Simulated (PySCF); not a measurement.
# HBS (hydrogen boron sulfide): levels of theory compared

Aim: a comparison of 6 runs (HF/STO-3G, HF/3-21G, B3LYP/6-31G*, B2PLYP/def2-TZVPPD, wB97M-V/def2-TZVPPD, SCS-MP2/def2-TZVPPD) of HBS (hydrogen boron sulfide). Input form: a Python script.

The results are computed with PySCF 2.14.0.

3 further runs of the same task are left out: 3 set aside as unsound or not needed. Runs told in other sessions of the task aren't counted.

**1. The system as given**

The species is HBS (3 atoms), meant as a singlet with charge 0. SMILES: `B=S`. One bond was lengthened or shortened from a relaxed shape.

Bond lengths: B1–S2 1.592 Å, B1–H3 1.316 Å. Angles: S2–B1–H3 179.9°.

**2. A single-point energy at HF/STO-3G (run 1)**

The input, input.py:

```python
from pyscf import gto, scf

mol = gto.Mole()
mol.atom = '''
B      0.011276     0.001982    -0.040945
S      0.835858     0.309271    -2.917486
H     -0.669530    -0.246439     2.337799
'''
mol.basis = 'sto-3g'
mol.max_memory = 1860
mol.spin = 0
mol.verbose = 4
mol.unit = 'bohr'
mol.build()

calc0 = scf.RHF(mol)
calc0.conv_tol = 1e-10
calc0.kernel()
if not calc0.converged:
    calc0 = calc0.newton().run(calc0.mo_coeff, calc0.mo_occ)

e_final = calc0.e_tot
print('E(%s) = %.9f' % ('HF', e_final))
```

Launch:

```console
OMP_NUM_THREADS=1 python input.py
```

The log of the run:

```text
PySCF version 2.14.0

[INPUT] num. atoms = 3
[INPUT] num. electrons = 22
[INPUT] charge = 0
[INPUT] spin (= nelec alpha-beta = 2S) = 0
[INPUT] symmetry False subgroup None
[INPUT] Mole.unit = bohr
[INPUT] Symbol           X                Y                Z      unit          X                Y                Z       unit  Magmom
[INPUT]  1 B      0.005967002230   0.001048829232  -0.021667160901 AA    0.011276000000   0.001982000000  -0.040945000000 Bohr   0.0
[INPUT]  2 S      0.442317005165   0.163659165198  -1.543867104378 AA    0.835858000000   0.309271000000  -2.917486000000 Bohr   0.0
[INPUT]  3 H     -0.354300018027  -0.130409902682   1.237109954512 AA   -0.669530000000  -0.246439000000   2.337799000000 Bohr   0.0

nuclear repulsion = 31.5171277405718
number of shells = 9
number of NR pGTOs = 45
number of NR cGTOs = 15
basis = sto-3g
ecp = {}

******** <class 'pyscf.scf.hf.RHF'> ********
method = RHF
initial guess = minao
damping factor = 0
level_shift factor = 0
DIIS = <class 'pyscf.scf.diis.CDIIS'>
diis_start_cycle = 1
diis_space = 8
diis_damp = 0
SCF conv_tol = 1e-10
SCF conv_tol_grad = None
SCF max_cycles = 50
direct_scf = True
direct_scf_tol = 1e-13
Set gradient conv threshold to 1e-05
Initial guess from minao.
init E= -417.889306741101
  HOMO = -0.300491084562902  LUMO = 0.19066949701642  gap/eV = 13.36516
cycle= 1 E= -418.008683325458  delta_E= -0.119  |g|= 0.457  |ddm|= 2.15
  HOMO = -0.247917667496557  LUMO = 0.235307957582854  gap/eV = 13.14924
cycle= 2 E= -418.039473006661  delta_E= -0.0308  |g|= 0.44  |ddm|= 1.31
  HOMO = -0.282888908819014  LUMO = 0.288189207437625  gap/eV = 15.53983
cycle= 3 E= -418.104974207948  delta_E= -0.0655  |g|= 0.0278  |ddm|= 0.605
  HOMO = -0.293889967364405  LUMO = 0.291918286326304  gap/eV = 15.94065
cycle= 4 E= -418.105512446884  delta_E= -0.000538  |g|= 0.00399  |ddm|= 0.0827
  HOMO = -0.291154102977064  LUMO = 0.290083936932265  gap/eV = 15.81629
cycle= 5 E= -418.105527429495  delta_E= -1.5e-05  |g|= 0.0017  |ddm|= 0.0148
  HOMO = -0.291528561916854  LUMO = 0.290644262779935  gap/eV = 15.84173
cycle= 6 E= -418.105528832324  delta_E= -1.4e-06  |g|= 0.000489  |ddm|= 0.00433
  HOMO = -0.291720365035157  LUMO = 0.29073672914368  gap/eV = 15.84946
cycle= 7 E= -418.105528940473  delta_E= -1.08e-07  |g|= 1.08e-05  |ddm|= 0.00147
  HOMO = -0.291717285278945  LUMO = 0.290734095976668  gap/eV = 15.84931
cycle= 8 E= -418.10552894053  delta_E= -5.68e-11  |g|= 6.63e-07  |ddm|= 3.34e-05
  HOMO = -0.291716818688714  LUMO = 0.290734002698686  gap/eV = 15.84929
Extra cycle  E= -418.105528940531  delta_E= -5.12e-13  |g|= 2.13e-07  |ddm|= 1.5e-06
converged SCF energy = -418.105528940531
E(HF) = -418.105528941
```

Wall time 0.69 s (1 thread of Arm Neoverse V1, shared host); peak memory 0.093 GiB.

**3. The energy at HF/3-21G (run 2)**

The input, input.py:

```python
from pyscf import gto, scf

molecule = gto.M(
    atom='''
B      0.011276     0.001982    -0.040945
S      0.835858     0.309271    -2.917486
H     -0.669530    -0.246439     2.337799
''',
    max_memory=1860,
    unit='bohr',
    spin=0,
    basis='3-21g',
    verbose=3,
)

hf = scf.RHF(molecule)
hf.conv_tol = 1e-10
hf.kernel()
if not hf.converged:
    hf = hf.newton().run(hf.mo_coeff, hf.mo_occ)

energy = hf.e_tot
print(f'total energy: {energy:.8f} hartree')
```

Launch:

```console
OMP_NUM_THREADS=1 python input.py
```

The log of the run:

```text
converged SCF energy = -420.686358340813
total energy: -420.68635834 hartree
```

It took 0.71 s on 1 thread of Arm Neoverse V1, shared host; peak memory 0.093 GiB.

Runs 3 to 4 aren't shown in full; the table further down has their settings and results.

**4. A single-point energy at wB97M-V/def2-TZVPPD (run 5)**

The input, run.py:

```python
from pyscf import gto, dft

molecule = gto.Mole()
molecule.atom = '''
B      0.011276     0.001982    -0.040945
S      0.835858     0.309271    -2.917486
H     -0.669530    -0.246439     2.337799
'''
molecule.unit = 'bohr'
molecule.charge = 0
molecule.max_memory = 1860
molecule.basis = 'def2-tzvppd'
molecule.verbose = 3
molecule.build()

ks = dft.RKS(molecule)
ks.xc = 'wb97m-v'
ks.conv_tol = 1e-10
ks.grids.level = 5
ks.nlcgrids.level = 1
ks.kernel()
if not ks.converged:
    ks = ks.newton().run(ks.mo_coeff, ks.mo_occ)

etot = ks.e_tot
print('E(%s) = %.9f' % ('WB97M-V', etot))
```

Launch:

```console
OMP_NUM_THREADS=1 python run.py
```

The log of the run:

```text
converged SCF energy = -423.628118229074
E(WB97M-V) = -423.628118229
```

Wall time 34 s (1 thread of Arm Neoverse V1, shared host); peak memory 0.55 GiB.

**5. A single-point energy at SCS-MP2/def2-TZVPPD (run 6)**

The input, mol.xyz:

```xyz
3
BHS
B      0.005967     0.001049    -0.021667
S      0.442317     0.163659    -1.543867
H     -0.354300    -0.130410     1.237110
```

The input, calc.py:

```python
from pyscf import gto, mp

mol = gto.Mole()
mol.atom = 'mol.xyz'
mol.verbose = 3
mol.basis = 'def2-tzvppd'
mol.charge = 0
mol.max_memory = 1860
mol.build()

mf = mol.RHF()
mf.conv_tol = 1e-10
mf.kernel()
if not mf.converged:
    mf = mf.newton().run(mf.mo_coeff, mf.mo_occ)

pt = mp.MP2(mf, frozen=6).run()
energy = mf.e_tot + 1.2 * pt.e_corr_os + pt.e_corr_ss / 3
print('E = %.10f Eh' % energy)
```

Launch:

```console
OMP_NUM_THREADS=1 python calc.py
```

The log of the run:

```text
converged SCF energy = -422.821082522328
E(RMP2) = -423.085094933703  E_corr = -0.264012411374573
E(SCS-RMP2) = -423.085385518962  E_corr = -0.264302996633309
E = -423.0853855190 Eh
```

Run time: 2.9 s. Hardware: 1 thread of Arm Neoverse V1, shared host; peak memory 0.25 GiB.

**6. The series**

| run | level | integration grid | frozen core orbitals | energy (Eh) | dipole moment (D) of the reference | HOMO energy (eV) | LUMO energy (eV) | wall time |
| --- | --- | --- | --- | --- | --- | --- | --- | --- |
| 1 | HF/STO-3G | – | – | -418.105529 | 1.04 | -7.94 | 7.91 | 0.69 s |
| 2 | HF/3-21G | – | – | -420.686358 | 2.34 | -11.27 | 2.38 | 0.71 s |
| 3 | B3LYP/6-31G* (spherical functions) | 5 | – | -423.642292 | 1.46 | -8.22 | -1.08 | 2.7 s |
| 4 | B2PLYP/def2-TZVPPD | 5 | 6 | -423.512757 | 1.57 | -9.45 | 0.02 | 9.3 s |
| 5 | wB97M-V/def2-TZVPPD | 5 | – | -423.628118 | 1.36 | -10.75 | 0.66 | 34 s |
| 6 | SCS-MP2/def2-TZVPPD | – | 6 | -423.085386 | 1.90 | -11.03 | 1.16 | 2.9 s |

**7. What came out**

| quantity | value |
| --- | --- |
| run 6: total energy | -423.08539 Eh |
| run 6: dipole moment (Hartree–Fock density) | 1.90 D |
| run 6: HOMO energy (Hartree–Fock orbitals) | -11.03 eV |
| run 6: LUMO energy (Hartree–Fock orbitals) | 1.16 eV |
| run 6: HOMO–LUMO gap (Hartree–Fock orbitals) | 12.19 eV |
| run 6: correlation energy (6 core orbitals frozen) | -264.3 mEh |

What this shows: Over runs 1, 2, 3, 4, 5 the dipole moment (its size) runs from 1.04 D (HF/STO-3G) to 2.34 D (HF/3-21G). Over runs 1, 2, 3, 4, 5 the HOMO–LUMO gap runs from 7.14 eV (B3LYP/6-31G*) to 15.85 eV (HF/STO-3G). The two ends differ in method and basis. Totals of different functionals can't be ranked against each other. In run 1 the basis is minimal, so the values are rough. All runs together took 51 s, the longest 34 s.
